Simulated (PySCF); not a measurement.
C₃H₅O (doublet state).
Geometry (GFN2-xTB, Å), atoms numbered from 1 in this order:
```
atom  x, y, z in Å
C1     1.3644   -0.0704   -0.0063
C2     0.0506    0.4311   -0.2801
C3    -1.1741   -0.3077    0.1561
O4    -0.7619    0.8493    0.8000
H5     1.5782   -0.5315    0.9380
H6     2.1510    0.0601   -0.7206
H7    -0.0624    1.0330   -1.1792
H8    -2.0716   -0.2281   -0.4481
H9    -1.0607   -1.2297    0.7151
```

The hyperfine couplings belong to this conformer and change with its torsions.

The species is `[CH2][C@H]1CO1` [radical].

Method: UKS B3LYP, pcH-1 on C H O, non-relativistic, mean-field spin-orbit, GIAO in PySCF. The structure is a single GFN2-xTB conformer in the gas phase; no vibrational or solvent corrections. A GFN2-xTB geometry isn't a minimum of the functional, and hyperfine couplings can be far from their values at a DFT geometry. No stability test was run, so a lower SCF solution isn't excluded.

(1) Give the principal g shifts and their parts.

(2) What effective moment and Curie constant follow for a powder?

(3) What are the electron Larmor frequencies g μB B/h along the three axes at 1200 mT?

(4) In a frozen sample, at which fields do the three g values resonate at 9.5, 34, 94 and 263 GHz (hyperfine left aside), and which band first spreads them over more than twice a line width of 0.5 mT?

Answers

(1) 
| Δg (ppm) | 1 | 2 | 3 |
| --- | --- | --- | --- |
| relativistic mass correction | -159 | -159 | -159 |
| gauge correction | 16 | 28 | 51 |
| orbital Zeeman/spin–orbit | 202 | 668 | 894 |
| total | 59 | 538 | 786 |

So g = 2.00238, 2.00286, 2.00311 and g_iso = 2.00278; the tensor is rhombic: the two nearest values differ by 34 % of g3 − g1. Axes: g2 points within 14° of the C2–C3 bond and g3 points within 14° of the C1–H5 bond.

(2) With the mean of g² = 4.0111 and S(S+1) = 0.75: μ_eff = √(⟨g²⟩S(S+1)) = 1.734 μB and χT = 0.12505·⟨g²⟩·S(S+1) = 0.376 cm³ K/mol (cgs; spin-Hamiltonian part alone).

(3) 33.6309, 33.6390, 33.6431 GHz for g1, g2 and g3, a range of 12.2 MHz.

(4) 
| band | GHz | B(g3) mT | B(g2) mT | B(g1) mT | spread mT |
| --- | --- | --- | --- | --- | --- |
| X | 9.5 | 338.85 | 338.89 | 338.97 | 0.12 |
| Q | 34.0 | 1212.73 | 1212.88 | 1213.17 | 0.44 |
| W | 94.0 | 3352.84 | 3353.25 | 3354.05 | 1.22 |
| J | 263.0 | 9380.81 | 9381.98 | 9384.22 | 3.41 |

The spread grows in proportion to the frequency. W band is the first where it exceeds 1.0 mT.

The largest Mulliken spin populations are on C1 (+1.00), C3 (+0.12), C2 (-0.11) and O4 (+0.07). No atom but C1 exceeds +0.15. The angles at C1 add up to 359.9°, so it is planar; its axial dipolar tensor and the negative couplings of its protons fit spin in a p orbital normal to that plane.

The HOMO–LUMO gaps are 7.22 eV among the α and 5.57 eV among the β orbitals.

On one thread, Arm Neoverse V2 (aarch64), no GPU (shared host), this took 9.9 s wall (grids of density and orbitals included) and 0.53 GiB of memory at its peak.
